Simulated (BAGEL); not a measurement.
**MgNH3S (SMILES [NH2][Mg][SH]) at 4 levels**

We compute a comparison of 4 runs (B3LYP/6-31G*, B3LYP/def2-TZVP, PBE0/def2-TZVP, RI-MP2/def2-TZVP) of MgNH3S. 

The calculation is run with BAGEL 1.2.2.

4 further runs of the same task are left out: 4 set aside as unsound or not needed.

### 1 Starting point

The species is MgNH3S (6 atoms), meant as a singlet with charge 0. SMILES: `[NH2][Mg][SH]`. Geometry: relaxed at PBE0-D4/def2-TZVP.

Bond lengths: N1–Mg2 1.879 Å, Mg2–S3 2.290 Å, N1–H4 1.009 Å, N1–H5 1.009 Å, S3–H6 1.345 Å. Angles: N1–Mg2–S3 179.2°, Mg2–N1–H4 126.4°, Mg2–N1–H5 126.4°, Mg2–S3–H6 92.8°, H4–N1–H5 107.3°.

### 2 The energy at B3LYP/6-31G(d) (density fitting with qzvpp-jkfit, spherical functions) (run 1)

input.json reads:

```json
{ "bagel" : [

{
  "title" : "molecule",
  "basis" : "6-31gs.json",
  "df_basis" : "qzvpp-jkfit",
  "angstrom" : true,
  "geometry" : [
    { "atom" : "N", "xyz" : [      -1.031800,       0.193600,      -1.115500 ] },
    { "atom" : "Mg", "xyz" : [       0.046800,      -0.000500,       0.410900 ] },
    { "atom" : "S", "xyz" : [       1.337700,      -0.230500,       2.288600 ] },
    { "atom" : "H", "xyz" : [      -1.178500,       1.042600,      -1.640300 ] },
    { "atom" : "H", "xyz" : [      -1.568300,      -0.532800,      -1.565300 ] },
    { "atom" : "H", "xyz" : [       2.436200,      -0.536400,       1.575500 ] }
  ]
},

{ "title" : "ks", "xc_func" : "b3lyp", "charge" : 0 },

{ "title" : "print", "file" : "orbitals.molden", "orbitals" : true }

]}
```

The basis set 6-31G* is read from a file made from the Basis Set Exchange's data (not shown).

On the command line:

```sh
BAGEL_NUM_THREADS=1 BAGEL input.json > input.out
```

Output:

```text
* using 1 threads per process

  ===============================================================
  ===============================================================

  *** Geometry ***

  { "atom" : "N", "xyz" : [     -1.949819,      0.365851,     -2.107989 ] },
  { "atom" : "Mg", "xyz" : [      0.088439,     -0.000945,      0.776488 ] },
  { "atom" : "S", "xyz" : [      2.527887,     -0.435582,      4.324827 ] },
  { "atom" : "H", "xyz" : [     -2.227042,      1.970228,     -3.099718 ] },
  { "atom" : "H", "xyz" : [     -2.963657,     -1.006846,     -2.957988 ] },
  { "atom" : "H", "xyz" : [      4.603751,     -1.013649,      2.977264 ] },

  Number of auxiliary basis functions:      371

  Since a DF basis is specified, we compute 2- and 3-index integrals:
    o Being stored without compression. Storage requirement is 0.009 GB

  Number of basis functions:       56
  Number of electrons      :       38

    * METHOD: MOLECULE                             0.12

  *** Kohn-Sham DFT ***

    * Removing 9255 points whose weight is below 1.00e-10
    * Grid points: 80181

  === Nuclear Repulsion ===
   107.9545772252

       - DIIS with orbital gradients will be used.

  === KS iteration (b3lyp / 6-31gs.json) ===
      0       -624.36465668          0.09131617           0.22
      1       -554.87727618          0.19509144           0.19
      2       -553.98052795          0.12182194           0.22
      3       -633.69955949          0.11440600           0.20
      4       -649.01516397          0.09444316           0.22
      5       -652.59483947          0.04878225           0.20
      6       -654.70525058          0.02693364           0.22
      7       -654.54064526          0.03029348           0.19
      8       -654.80462540          0.01493803           0.20
      9       -654.87528765          0.00412096           0.19
     10       -654.88043430          0.00075447           0.20
     11       -654.88060935          0.00020271           0.19
     12       -654.88062160          0.00005141           0.16
     13       -654.88062223          0.00000732           0.20
     14       -654.88062224          0.00000245           0.19
     15       -654.88062224          0.00000070           0.19
     16       -654.88062224          0.00000013           0.19
     17       -654.88062224          0.00000008           0.19
     18       -654.88062224          0.00000001           0.16
    * SCF iteration converged.

    * Permanent dipole moment:
           (    0.240776,    -0.017552,     0.883780) a.u.

    * METHOD: KS                                   3.95

    * METHOD: PRINT                                0.00

  ===============================================================
```

Wall time 4.5 s (1 thread of Intel Xeon 6975P-C (Granite Rapids), shared host); peak memory 0.25 GiB.

### 3 The energy at B3LYP/def2-TZVP (density fitting with qzvpp-jkfit) (run 2)

job.json reads:

```json
{ "bagel" : [

{
  "title" : "molecule",
  "basis" : "def2-tzvp.json",
  "df_basis" : "qzvpp-jkfit",
  "angstrom" : "true",
  "geometry" : [
    { "atom" : "N", "xyz" : [   -1.031800,    0.193600,   -1.115500 ] },
    { "atom" : "Mg", "xyz" : [    0.046800,   -0.000500,    0.410900 ] },
    { "atom" : "S", "xyz" : [    1.337700,   -0.230500,    2.288600 ] },
    { "atom" : "H", "xyz" : [   -1.178500,    1.042600,   -1.640300 ] },
    { "atom" : "H", "xyz" : [   -1.568300,   -0.532800,   -1.565300 ] },
    { "atom" : "H", "xyz" : [    2.436200,   -0.536400,    1.575500 ] }
  ]
},
{ "title" : "ks", "xc_func" : "b3lyp" },
{ "title" : "print", "file" : "orbitals.molden", "orbitals" : "true" }

]}
```

The basis set def2-TZVP is read from a file made from the Basis Set Exchange's data (not shown).

On the command line:

```sh
BAGEL_NUM_THREADS=1 BAGEL job.json > job.out
```

Output:

```text
* using 1 threads per process

  ===============================================================
  ===============================================================

  *** Geometry ***

  { "atom" : "N", "xyz" : [     -1.949819,      0.365851,     -2.107989 ] },
  { "atom" : "Mg", "xyz" : [      0.088439,     -0.000945,      0.776488 ] },
  { "atom" : "S", "xyz" : [      2.527887,     -0.435582,      4.324827 ] },
  { "atom" : "H", "xyz" : [     -2.227042,      1.970228,     -3.099718 ] },
  { "atom" : "H", "xyz" : [     -2.963657,     -1.006846,     -2.957988 ] },
  { "atom" : "H", "xyz" : [      4.603751,     -1.013649,      2.977264 ] },

  Number of auxiliary basis functions:      371

  Since a DF basis is specified, we compute 2- and 3-index integrals:
    o Being stored without compression. Storage requirement is 0.041 GB

  Number of basis functions:      118
  Number of electrons      :       38

    * METHOD: MOLECULE                             0.17

  *** Kohn-Sham DFT ***

    * Removing 9255 points whose weight is below 1.00e-10
    * Grid points: 80181

  === Nuclear Repulsion ===
   107.9545772252

       - DIIS with orbital gradients will be used.

  === KS iteration (b3lyp / def2-tzvp.json) ===
      0       -541.81878498          0.17203743           0.33
      1       -408.28369299          0.28139680           0.35
      2       -404.89691249          0.16006812           0.32
      3       -463.89394479          0.16666880           0.46
      4       -646.75426334          0.07493906           0.50
      5       -654.74056799          0.01998548           0.52
      6       -654.73048417          0.02300188           0.51
      7       -654.93590019          0.00834577           0.39
      8       -654.96916589          0.00129185           0.33
      9       -654.97012643          0.00036464           0.39
     10       -654.97021549          0.00013994           0.34
     11       -654.97022765          0.00003257           0.32
     12       -654.97022825          0.00000333           0.33
     13       -654.97022825          0.00000359           0.32
     14       -654.97022826          0.00000025           0.33
     15       -654.97022826          0.00000006           0.41
     16       -654.97022826          0.00000003           0.37
     17       -654.97022826          0.00000002           0.33
     18       -654.97022826          0.00000000           0.32
    * SCF iteration converged.

    * Permanent dipole moment:
           (    0.205536,    -0.017377,     0.704652) a.u.

    * METHOD: KS                                   7.57

    * METHOD: PRINT                                0.01

  ===============================================================
```

It took 8.1 s on 1 thread of Intel Xeon 6975P-C (Granite Rapids), shared host; peak memory 0.44 GiB.

Run 3 isn't shown in full; the table further down has it.

### 4 The energy at RI-MP2/def2-TZVP (density fitting with qzvpp-jkfit) (run 4)

input.json reads:

```json
{ "bagel" : [

{
  "title" : "molecule",
  "basis" : "def2-tzvp.json",
  "df_basis" : "qzvpp-jkfit",
  "angstrom" : true,
  "geometry" : [
    { "atom" : "N", "xyz" : [   -1.031800,    0.193600,   -1.115500 ] },
    { "atom" : "Mg", "xyz" : [    0.046800,   -0.000500,    0.410900 ] },
    { "atom" : "S", "xyz" : [    1.337700,   -0.230500,    2.288600 ] },
    { "atom" : "H", "xyz" : [   -1.178500,    1.042600,   -1.640300 ] },
    { "atom" : "H", "xyz" : [   -1.568300,   -0.532800,   -1.565300 ] },
    { "atom" : "H", "xyz" : [    2.436200,   -0.536400,    1.575500 ] }
  ]
},
{ "title" : "hf" },
{ "title" : "mp2", "ncore" : 7 }

]}
```

The basis set def2-TZVP is read from a file made from the Basis Set Exchange's data (not shown).

On the command line:

```sh
BAGEL_NUM_THREADS=1 BAGEL input.json > input.out
```

Output:

```text
* using 1 threads per process

  ===============================================================
  ===============================================================

  *** Geometry ***

  { "atom" : "N", "xyz" : [     -1.949819,      0.365851,     -2.107989 ] },
  { "atom" : "Mg", "xyz" : [      0.088439,     -0.000945,      0.776488 ] },
  { "atom" : "S", "xyz" : [      2.527887,     -0.435582,      4.324827 ] },
  { "atom" : "H", "xyz" : [     -2.227042,      1.970228,     -3.099718 ] },
  { "atom" : "H", "xyz" : [     -2.963657,     -1.006846,     -2.957988 ] },
  { "atom" : "H", "xyz" : [      4.603751,     -1.013649,      2.977264 ] },

  Number of auxiliary basis functions:      371

  Since a DF basis is specified, we compute 2- and 3-index integrals:
    o Being stored without compression. Storage requirement is 0.041 GB

  Number of basis functions:      118
  Number of electrons      :       38

    * METHOD: MOLECULE                             0.15

  *** RHF ***

  === Nuclear Repulsion ===
   107.9545772252

      * DIIS with orbital gradients will be used.

  === RHF iteration (def2-tzvp.json) ===
      0       -653.22399544          0.02121982           0.06
      1       -653.34985525          0.01435348           0.06
      2       -653.43503672          0.00129229           0.05
      3       -653.43662928          0.00039388           0.05
      4       -653.43679368          0.00011562           0.05
      5       -653.43681637          0.00002824           0.05
      6       -653.43681800          0.00000681           0.05
      7       -653.43681809          0.00000180           0.05
      8       -653.43681809          0.00000058           0.05
      9       -653.43681809          0.00000018           0.05
     10       -653.43681809          0.00000008           0.05
     11       -653.43681809          0.00000003           0.05
     12       -653.43681809          0.00000001           0.05
     13       -653.43681809          0.00000000           0.05
    * SCF iteration converged.

    * Permanent dipole moment:
           (    0.213465,    -0.016061,     0.773436) a.u.

    * METHOD: HF                                   0.85

  *** RHF ***

  === Nuclear Repulsion ===
   107.9545772252

      * DIIS with orbital gradients will be used.

  === RHF iteration (def2-tzvp.json) ===
      0       -653.43681809          0.00000000           0.05
    * SCF iteration converged.

    * Permanent dipole moment:
           (    0.213465,    -0.016061,     0.773436) a.u.

  === DF-MP2 calculation ===

    * freezing 7 orbitals
    * 3-index integral transformation done
    * assembly done

      MP2 correlation energy:   -0.5857319464      0.04

      MP2 total energy:       -654.0225500382

    * METHOD: MP2                                  0.15

  ===============================================================
```

Run time: 1.3 s. Hardware: 1 thread of Intel Xeon 6975P-C (Granite Rapids), shared host; peak memory 0.12 GiB.

### 5 All runs side by side

```tsv
run	level	frozen core orbitals	energy (Eh)	dipole moment (D)	HOMO energy (eV)	LUMO energy (eV)	wall time
1	B3LYP/6-31G* (density fitting with qzvpp-jkfit, spherical functions)	–	-654.880622	2.33	-5.95	-1.23	4.5 s
2	B3LYP/def2-TZVP (density fitting with qzvpp-jkfit)	–	-654.970228	1.87	-6.28	-1.39	8.1 s
3	PBE0/def2-TZVP (density fitting with qzvpp-jkfit)	–	-654.615097	1.91	-6.51	-1.11	8.1 s
4	RI-MP2/def2-TZVP (density fitting with qzvpp-jkfit)	7	-654.022550	–	–	–	1.3 s
```

### 6 Outcome

```
                                          quantity          value
                               run 4: total energy  -654.02255 Eh
run 4: correlation energy (7 core orbitals frozen)     -585.7 mEh
```

Over runs 1, 2, 3 the dipole moment (its size) runs from 1.87 D (B3LYP/def2-TZVP) to 2.33 D (B3LYP/6-31G*). Over runs 1, 2, 3 the HOMO–LUMO gap runs from 4.72 eV (B3LYP/6-31G*) to 5.40 eV (PBE0/def2-TZVP). The two ends differ in method and basis. Totals of different functionals can't be ranked against each other. All runs together took 22 s, the longest 8.1 s.
